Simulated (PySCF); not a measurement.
# C₅H₃F: core binding energies at several levels of theory, part 3 of 4

PySCF 2.14.0. Atoms count from 0. Earlier steps stand in the parts before.

## Step 7: Core-electron binding energies: HF, X2C

Job settings and geometry (Å):

```
{"job": {"kind": "xps", "xc": "HF"}, "charge": 0, "multiplicity": 1}
C      2.562773     0.109603     0.022983
C      1.353761     0.100748    -0.086785
C     -0.039855     0.062122    -0.179978
C     -1.166866     0.415451    -0.761631
C     -1.297159    -0.435145     0.419652
F     -1.728556     0.113968     1.596683
H      3.633373     0.126584     0.115062
H     -1.665552     0.982520    -1.544836
H     -1.594241    -1.492844     0.383795
```

Method: delta-SCF UKS HF, pcX-2 on the ionised atom, pcseg-1 elsewhere, spin-free X2C.

Output:

```text
ground state, core basis on atom 0 (C), 130 functions
  cycle   1  E = -290.34981576  |g| = 6.02e-01
  cycle   2  E = -290.43334518  |g| = 3.33e-01
  cycle   3  E = -290.45468267  |g| = 7.85e-02
  cycle   4  E = -290.45658501  |g| = 2.41e-02
  cycle   5  E = -290.45673716  |g| = 7.94e-03
  cycle   6  E = -290.45675633  |g| = 2.16e-03
  cycle   7  E = -290.45675842  |g| = 6.96e-04
  cycle   8  E = -290.45675872  |g| = 2.54e-04
  E(ground) = -290.45675872 Eh
hole in C 1s of atom 0
  cycle   1  E = -279.19076448  |g| = 1.49e+00
  cycle   2  E = -279.41376666  |g| = 9.90e-01
  cycle   3  E = -279.75150152  |g| = 1.93e-01
  cycle   4  E = -279.76834167  |g| = 5.88e-02
  cycle   5  E = -279.77091901  |g| = 3.00e-02
  cycle   6  E = -279.77260032  |g| = 2.56e-02
  cycle   7  E = -279.77526265  |g| = 2.29e-02
  cycle   8  E = -279.77975940  |g| = 1.84e-02
  cycle   9  E = -279.78291913  |g| = 1.19e-02
  cycle  10  E = -279.78329769  |g| = 9.79e-03
  cycle  11  E = -279.78384653  |g| = 7.81e-03
  cycle  12  E = -279.78439077  |g| = 6.45e-03
  cycle  13  E = -279.78488630  |g| = 3.24e-03
  cycle  14  E = -279.78487247  |g| = 2.21e-03
  cycle  15  E = -279.78491436  |g| = 6.27e-04
  cycle  16  E = -279.78491488  |g| = 4.57e-04
  E(ion) = -279.78491488 Eh   <S^2> = 1.3764   hole on atom = 1.000   binding energy = 290.396 eV
ground state, core basis on atom 1 (C), 130 functions
  cycle   1  E = -290.45858052  |g| = 2.85e-02
  cycle   2  E = -290.45867126  |g| = 1.06e-02
  cycle   3  E = -290.45869119  |g| = 6.39e-03
  cycle   4  E = -290.45870101  |g| = 4.97e-04
  E(ground) = -290.45870101 Eh
hole in C 1s of atom 1
  cycle   1  E = -279.18777872  |g| = 1.50e+00
  cycle   2  E = -279.38808500  |g| = 9.97e-01
  cycle   3  E = -279.72068612  |g| = 2.36e-01
  cycle   4  E = -279.74434485  |g| = 6.00e-02
  cycle   5  E = -279.74696944  |g| = 2.85e-02
  cycle   6  E = -279.74882669  |g| = 2.68e-02
  cycle   7  E = -279.75183923  |g| = 2.56e-02
  cycle   8  E = -279.75630155  |g| = 2.38e-02
  cycle   9  E = -279.76257138  |g| = 1.74e-02
  cycle  10  E = -279.76287280  |g| = 1.93e-02
  cycle  11  E = -279.76411261  |g| = 1.57e-02
  cycle  12  E = -279.76615241  |g| = 8.96e-03
  cycle  13  E = -279.76669354  |g| = 2.80e-03
  cycle  14  E = -279.76665550  |g| = 4.01e-03
  cycle  15  E = -279.76665193  |g| = 2.98e-03
  cycle  16  E = -279.76669675  |g| = 1.89e-03
  cycle  17  E = -279.76671626  |g| = 3.39e-04
  E(ion) = -279.76671626 Eh   <S^2> = 1.5430   hole on atom = 1.000   binding energy = 290.944 eV
ground state, core basis on atom 2 (C), 130 functions
  cycle   1  E = -290.45939351  |g| = 3.28e-02
  cycle   2  E = -290.45954211  |g| = 6.89e-03
  cycle   3  E = -290.45955441  |g| = 3.46e-03
  cycle   4  E = -290.45955735  |g| = 8.48e-04
  cycle   5  E = -290.45955760  |g| = 4.01e-04
  E(ground) = -290.45955760 Eh
hole in C 1s of atom 2
  cycle   1  E = -279.16421494  |g| = 1.51e+00
  cycle   2  E = -279.39403458  |g| = 9.73e-01
  cycle   3  E = -279.71121948  |g| = 1.99e-01
  cycle   4  E = -279.72813439  |g| = 6.62e-02
  cycle   5  E = -279.73077972  |g| = 2.52e-02
  cycle   6  E = -279.73204648  |g| = 1.97e-02
  cycle   7  E = -279.73352850  |g| = 1.69e-02
  cycle   8  E = -279.73526671  |g| = 1.55e-02
  cycle   9  E = -279.73673404  |g| = 1.42e-02
  cycle  10  E = -279.73896875  |g| = 1.23e-02
  cycle  11  E = -279.74057618  |g| = 9.81e-03
  cycle  12  E = -279.74174362  |g| = 6.79e-03
  cycle  13  E = -279.74185737  |g| = 6.29e-03
  cycle  14  E = -279.74224672  |g| = 3.65e-03
  cycle  15  E = -279.74229057  |g| = 2.83e-03
  cycle  16  E = -279.74236763  |g| = 1.28e-03
  cycle  17  E = -279.74237490  |g| = 7.21e-04
  cycle  18  E = -279.74237658  |g| = 3.89e-04
  E(ion) = -279.74237658 Eh   <S^2> = 1.3653   hole on atom = 1.000   binding energy = 291.629 eV
ground state, core basis on atom 3 (C), 130 functions
  cycle   1  E = -290.45771929  |g| = 3.08e-02
  cycle   2  E = -290.45783986  |g| = 1.12e-02
  cycle   3  E = -290.45786334  |g| = 5.89e-03
  cycle   4  E = -290.45787168  |g| = 8.02e-04
  cycle   5  E = -290.45787189  |g| = 3.14e-04
  E(ground) = -290.45787189 Eh
hole in C 1s of atom 3
  cycle   1  E = -279.17476574  |g| = 1.50e+00
  cycle   2  E = -279.42664720  |g| = 9.66e-01
  cycle   3  E = -279.74668498  |g| = 1.46e-01
  cycle   4  E = -279.75783342  |g| = 3.91e-02
  cycle   5  E = -279.75939642  |g| = 2.36e-02
  cycle   6  E = -279.76066443  |g| = 1.65e-02
  cycle   7  E = -279.76158878  |g| = 1.19e-02
  cycle   8  E = -279.76234520  |g| = 9.26e-03
  cycle   9  E = -279.76295354  |g| = 7.30e-03
  cycle  10  E = -279.76330564  |g| = 6.46e-03
  cycle  11  E = -279.76367854  |g| = 5.66e-03
  cycle  12  E = -279.76400645  |g| = 5.00e-03
  cycle  13  E = -279.76435892  |g| = 4.15e-03
  cycle  14  E = -279.76463597  |g| = 2.80e-03
  cycle  15  E = -279.76471115  |g| = 2.09e-03
  cycle  16  E = -279.76476943  |g| = 1.40e-03
  cycle  17  E = -279.76478184  |g| = 7.51e-04
  cycle  18  E = -279.76478528  |g| = 4.75e-04
  E(ion) = -279.76478528 Eh   <S^2> = 1.1227   hole on atom = 1.000   binding energy = 290.974 eV
ground state, core basis on atom 4 (C), 130 functions
  cycle   1  E = -290.46100405  |g| = 3.42e-02
  cycle   2  E = -290.46117088  |g| = 8.34e-03
  cycle   3  E = -290.46118574  |g| = 4.04e-03
  cycle   4  E = -290.46118961  |g| = 8.03e-04
  cycle   5  E = -290.46118983  |g| = 4.33e-04
  E(ground) = -290.46118983 Eh
hole in C 1s of atom 4
  cycle   1  E = -279.11367381  |g| = 1.49e+00
  cycle   2  E = -279.39801876  |g| = 9.01e-01
  cycle   3  E = -279.65953538  |g| = 1.49e-01
  cycle   4  E = -279.66891441  |g| = 3.94e-02
  cycle   5  E = -279.66993497  |g| = 2.05e-02
  cycle   6  E = -279.67057925  |g| = 1.27e-02
  cycle   7  E = -279.67098154  |g| = 7.25e-03
  cycle   8  E = -279.67111354  |g| = 4.19e-03
  cycle   9  E = -279.67115558  |g| = 2.08e-03
  cycle  10  E = -279.67116860  |g| = 1.45e-03
  cycle  11  E = -279.67117689  |g| = 1.22e-03
  cycle  12  E = -279.67118442  |g| = 1.10e-03
  cycle  13  E = -279.67119283  |g| = 1.04e-03
  cycle  14  E = -279.67119891  |g| = 1.03e-03
  cycle  15  E = -279.67120355  |g| = 1.03e-03
  cycle  16  E = -279.67120235  |g| = 1.03e-03
  cycle  17  E = -279.67119819  |g| = 1.00e-03
  cycle  18  E = -279.67118314  |g| = 8.76e-04
  cycle  19  E = -279.67117009  |g| = 6.69e-04
  cycle  20  E = -279.67116386  |g| = 5.18e-04
  cycle  21  E = -279.67116244  |g| = 3.88e-04
  E(ion) = -279.67116244 Eh   <S^2> = 0.8066   hole on atom = 1.000   binding energy = 293.612 eV
ground state, core basis on atom 5 (F), 130 functions
  cycle   1  E = -290.50782722  |g| = 3.97e-02
  cycle   2  E = -290.50793862  |g| = 9.60e-03
  cycle   3  E = -290.50795249  |g| = 5.22e-03
  cycle   4  E = -290.50795688  |g| = 7.81e-04
  cycle   5  E = -290.50795721  |g| = 3.05e-04
  E(ground) = -290.50795721 Eh
hole in F 1s of atom 5
  cycle   1  E = -264.20657040  |g| = 2.56e+00
  cycle   2  E = -264.86397867  |g| = 1.20e+00
  cycle   3  E = -265.10537642  |g| = 9.20e-02
  cycle   4  E = -265.10777915  |g| = 2.41e-02
  cycle   5  E = -265.10808488  |g| = 1.25e-02
  cycle   6  E = -265.10818902  |g| = 4.96e-03
  cycle   7  E = -265.10820576  |g| = 1.98e-03
  cycle   8  E = -265.10820940  |g| = 7.31e-04
  cycle   9  E = -265.10821027  |g| = 3.82e-04
  E(ion) = -265.10821027 Eh   <S^2> = 0.7623   hole on atom = 1.000   binding energy = 691.162 eV
```

Wall time 43 s (1 thread of Arm Neoverse N1, shared host); peak memory 0.47 GiB.

Binding energies by hole, beside the orbital energy of the ground state; the difference holds orbital relaxation and, for a density functional, its self-interaction error:

| hole | stands for | environment | ΔSCF (eV) | −ε (eV) | ⟨S²⟩ |
| --- | --- | --- | --- | --- | --- |
| C1s on C0 | C0 | terminal alkyne carbon | 290.40 (doubtful) | 306.6 | 1.376 |
| C1s on C1 | C1 | alkyne carbon | 290.94 (doubtful) | 306.7 | 1.543 |
| C1s on C2 | C2 | fully substituted alkene carbon | 291.63 (doubtful) | 307.4 | 1.365 |
| C1s on C3 | C3 | alkene CH | 290.97 (doubtful) | 307.0 | 1.123 |
| C1s on C4 | C4 | three-membered-ring carbon bearing a halogen | 293.61 | 308.8 | 0.807 |
| F1s on F5 | F5 | fluorine on an sp3 carbon | 691.16 | 715.7 | 0.762 |

Doubtful: the ion did not converge, its hole moved, or its ⟨S²⟩ is well above 0.75.

## Step 8: Core-electron binding energies: SCAN, X2C

The job, as its differences from that of step 7:

```diff
@@ -1,2 +1,2 @@
-{"job": {"kind": "xps", "xc": "HF"}, "charge": 0, "multiplicity": 1}
+{"job": {"kind": "xps", "basis": "pcX-1"}, "charge": 0, "multiplicity": 1}
 C      2.562773     0.109603     0.022983
```

Level: delta-SCF UKS SCAN, pcX-1 on the ionised atom, pcseg-1 elsewhere, spin-free X2C.

Output:

```text
ground state, core basis on atom 0 (C), 109 functions
  cycle   1  E = -291.93547444  |g| = 5.11e-01
  cycle   2  E = -291.89456412  |g| = 7.32e-01
  cycle   3  E = -291.98491440  |g| = 1.38e-01
  cycle   4  E = -291.98860016  |g| = 3.85e-02
  cycle   5  E = -291.98872644  |g| = 3.20e-02
  cycle   6  E = -291.98901025  |g| = 6.80e-03
  cycle   7  E = -291.98901779  |g| = 4.04e-03
  cycle   8  E = -291.98902135  |g| = 7.91e-04
  cycle   9  E = -291.98902217  |g| = 2.69e-04
  E(ground) = -291.99398375 Eh
hole in C 1s of atom 0
  cycle   1  E = -280.72100611  |g| = 1.50e+00
  cycle   2  E = -278.06611427  |g| = 2.47e+00
  cycle   3  E = -280.93993484  |g| = 7.84e-01
  cycle   4  E = -281.16414397  |g| = 5.28e-01
  cycle   5  E = -281.25340507  |g| = 3.17e-01
  cycle   6  E = -281.30289300  |g| = 5.13e-02
  cycle   7  E = -281.30432951  |g| = 2.62e-02
  cycle   8  E = -281.30474574  |g| = 1.34e-02
  cycle   9  E = -281.30500258  |g| = 7.46e-03
  cycle  10  E = -281.30516510  |g| = 6.02e-03
  cycle  11  E = -281.30526992  |g| = 3.62e-03
  cycle  12  E = -281.30531614  |g| = 2.49e-03
  cycle  13  E = -281.30532685  |g| = 1.66e-03
  cycle  14  E = -281.30533719  |g| = 9.04e-04
  cycle  15  E = -281.30534210  |g| = 5.62e-04
  cycle  16  E = -281.30534305  |g| = 2.09e-04
  E(ion) = -281.30970885 Eh   <S^2> = 0.8717   hole on atom = 1.000   binding energy = 290.734 eV
ground state, core basis on atom 1 (C), 109 functions
  cycle   1  E = -291.98726251  |g| = 6.34e-02
  cycle   2  E = -291.97952403  |g| = 1.78e-01
  cycle   3  E = -291.98822135  |g| = 1.11e-02
  cycle   4  E = -291.98824876  |g| = 5.17e-03
  cycle   5  E = -291.98825403  |g| = 1.47e-03
  cycle   6  E = -291.98825483  |g| = 3.97e-04
  E(ground) = -291.99353716 Eh
hole in C 1s of atom 1
  cycle   1  E = -280.71224301  |g| = 1.51e+00
  cycle   2  E = -279.15674314  |g| = 2.25e+00
  cycle   3  E = -281.02632142  |g| = 6.98e-01
  cycle   4  E = -281.17251443  |g| = 4.46e-01
  cycle   5  E = -281.24964300  |g| = 2.26e-01
  cycle   6  E = -281.27092226  |g| = 1.04e-01
  cycle   7  E = -281.27808136  |g| = 2.86e-02
  cycle   8  E = -281.27876599  |g| = 1.31e-02
  cycle   9  E = -281.27915827  |g| = 1.12e-02
  cycle  10  E = -281.27949905  |g| = 8.68e-03
  cycle  11  E = -281.27977299  |g| = 6.25e-03
  cycle  12  E = -281.27991102  |g| = 4.11e-03
  cycle  13  E = -281.27997179  |g| = 1.72e-03
  cycle  14  E = -281.27998502  |g| = 9.08e-04
  cycle  15  E = -281.27998732  |g| = 5.25e-04
  cycle  16  E = -281.27998776  |g| = 2.85e-04
  E(ion) = -281.28427528 Eh   <S^2> = 0.9147   hole on atom = 1.000   binding energy = 291.414 eV
ground state, core basis on atom 2 (C), 109 functions
  cycle   1  E = -291.98727787  |g| = 4.51e-02
  cycle   2  E = -291.98565295  |g| = 8.83e-02
  cycle   3  E = -291.98755949  |g| = 2.45e-02
  cycle   4  E = -291.98772869  |g| = 6.12e-03
  cycle   5  E = -291.98773318  |g| = 3.95e-03
  cycle   6  E = -291.98773875  |g| = 4.99e-04
  E(ground) = -291.99294068 Eh
hole in C 1s of atom 2
  cycle   1  E = -280.68491866  |g| = 1.52e+00
  cycle   2  E = -279.40956055  |g| = 2.16e+00
  cycle   3  E = -280.96309054  |g| = 7.80e-01
  cycle   4  E = -281.12039202  |g| = 4.82e-01
  cycle   5  E = -281.22473278  |g| = 2.33e-01
  cycle   6  E = -281.25259298  |g| = 8.32e-02
  cycle   7  E = -281.25655491  |g| = 2.58e-02
  cycle   8  E = -281.25705562  |g| = 1.39e-02
  cycle   9  E = -281.25728316  |g| = 8.80e-03
  cycle  10  E = -281.25752831  |g| = 7.41e-03
  cycle  11  E = -281.25783305  |g| = 4.69e-03
  cycle  12  E = -281.25794249  |g| = 2.32e-03
  cycle  13  E = -281.25796335  |g| = 1.36e-03
  cycle  14  E = -281.25796948  |g| = 1.01e-03
  cycle  15  E = -281.25797204  |g| = 5.83e-04
  cycle  16  E = -281.25797260  |g| = 7.23e-04
  cycle  17  E = -281.25797304  |g| = 2.53e-04
  E(ion) = -281.26222158 Eh   <S^2> = 0.8779   hole on atom = 1.000   binding energy = 291.998 eV
ground state, core basis on atom 3 (C), 109 functions
  cycle   1  E = -291.98727588  |g| = 5.28e-02
  cycle   2  E = -291.98439183  |g| = 1.16e-01
  cycle   3  E = -291.98790473  |g| = 8.31e-03
  cycle   4  E = -291.98792054  |g| = 4.44e-03
  cycle   5  E = -291.98792663  |g| = 1.24e-03
  cycle   6  E = -291.98792664  |g| = 7.65e-04
  cycle   7  E = -291.98792737  |g| = 2.54e-04
  E(ground) = -291.99285492 Eh
hole in C 1s of atom 3
  cycle   1  E = -280.70217547  |g| = 1.51e+00
  cycle   2  E = -278.93985290  |g| = 2.28e+00
  cycle   3  E = -280.95328291  |g| = 7.63e-01
  cycle   4  E = -281.07040489  |g| = 5.95e-01
  cycle   5  E = -281.24732200  |g| = 2.77e-01
  cycle   6  E = -281.28645592  |g| = 6.46e-02
  cycle   7  E = -281.28780747  |g| = 2.72e-02
  cycle   8  E = -281.28813658  |g| = 8.42e-03
  cycle   9  E = -281.28819911  |g| = 4.45e-03
  cycle  10  E = -281.28822655  |g| = 2.61e-03
  cycle  11  E = -281.28824818  |g| = 1.75e-03
  cycle  12  E = -281.28826289  |g| = 1.15e-03
  cycle  13  E = -281.28826603  |g| = 8.00e-04
  cycle  14  E = -281.28826753  |g| = 3.21e-04
  E(ion) = -281.29288962 Eh   <S^2> = 0.8036   hole on atom = 1.000   binding energy = 291.161 eV
ground state, core basis on atom 4 (C), 109 functions
  cycle   1  E = -291.98664931  |g| = 4.43e-02
  cycle   2  E = -291.98545536  |g| = 7.85e-02
  cycle   3  E = -291.98701144  |g| = 1.46e-02
  cycle   4  E = -291.98706266  |g| = 7.33e-03
  cycle   5  E = -291.98707311  |g| = 3.61e-03
  cycle   6  E = -291.98707597  |g| = 7.80e-04
  cycle   7  E = -291.98707746  |g| = 1.98e-04
  E(ground) = -291.99070880 Eh
hole in C 1s of atom 4
  cycle   1  E = -280.64135618  |g| = 1.51e+00
  cycle   2  E = -277.34002775  |g| = 2.85e+00
  cycle   3  E = -280.69449121  |g| = 9.97e-01
  cycle   4  E = -281.08142246  |g| = 5.34e-01
  cycle   5  E = -281.15486699  |g| = 2.97e-01
  cycle   6  E = -281.17809553  |g| = 2.15e-01
  cycle   7  E = -281.20252437  |g| = 3.44e-02
  cycle   8  E = -281.20306365  |g| = 1.32e-02
  cycle   9  E = -281.20313939  |g| = 6.86e-03
  cycle  10  E = -281.20316258  |g| = 4.24e-03
  cycle  11  E = -281.20317601  |g| = 1.54e-03
  cycle  12  E = -281.20317965  |g| = 7.44e-04
  cycle  13  E = -281.20318046  |g| = 3.95e-04
  E(ion) = -281.20731592 Eh   <S^2> = 0.7754   hole on atom = 1.000   binding energy = 293.431 eV
ground state, core basis on atom 5 (F), 109 functions
  cycle   1  E = -291.98281944  |g| = 4.29e-02
  cycle   2  E = -291.98254942  |g| = 4.45e-02
  cycle   3  E = -291.98298183  |g| = 1.68e-02
  cycle   4  E = -291.98300034  |g| = 1.43e-02
  cycle   5  E = -291.98305879  |g| = 1.77e-03
  cycle   6  E = -291.98305854  |g| = 6.89e-04
  cycle   7  E = -291.98305935  |g| = 1.95e-04
  E(ground) = -291.98933948 Eh
hole in F 1s of atom 5
  cycle   1  E = -265.65762780  |g| = 2.57e+00
  cycle   2  E = -265.05737174  |g| = 2.34e+00
  cycle   3  E = -266.22389959  |g| = 7.56e-01
  cycle   4  E = -266.37798564  |g| = 5.22e-01
  cycle   5  E = -266.48763562  |g| = 3.06e-01
  cycle   6  E = -266.53862932  |g| = 6.50e-02
  cycle   7  E = -266.54058439  |g| = 1.29e-02
  cycle   8  E = -266.54063343  |g| = 8.22e-03
  cycle   9  E = -266.54066712  |g| = 3.19e-03
  cycle  10  E = -266.54067308  |g| = 7.43e-04
  cycle  11  E = -266.54067337  |g| = 3.25e-04
  E(ion) = -266.55278801 Eh   <S^2> = 0.7569   hole on atom = 1.000   binding energy = 692.164 eV
```

It took 44 s on 1 thread of Arm Neoverse N1, shared host; peak memory 0.47 GiB.

Binding energies by hole, beside the orbital energy of the ground state; the difference holds orbital relaxation and, for a density functional, its self-interaction error:

| hole | stands for | environment | ΔSCF (eV) | −ε (eV) | ⟨S²⟩ |
| --- | --- | --- | --- | --- | --- |
| C1s on C0 | C0 | terminal alkyne carbon | 290.73 (doubtful) | 274.2 | 0.872 |
| C1s on C1 | C1 | alkyne carbon | 291.41 (doubtful) | 274.5 | 0.915 |
| C1s on C2 | C2 | fully substituted alkene carbon | 292.00 (doubtful) | 275.2 | 0.878 |
| C1s on C3 | C3 | alkene CH | 291.16 | 274.7 | 0.804 |
| C1s on C4 | C4 | three-membered-ring carbon bearing a halogen | 293.43 | 276.4 | 0.775 |
| F1s on F5 | F5 | fluorine on an sp3 carbon | 692.16 | 665.8 | 0.757 |

Doubtful: the ion did not converge, its hole moved, or its ⟨S²⟩ is well above 0.75.

(Continued in part 4 of 4.)
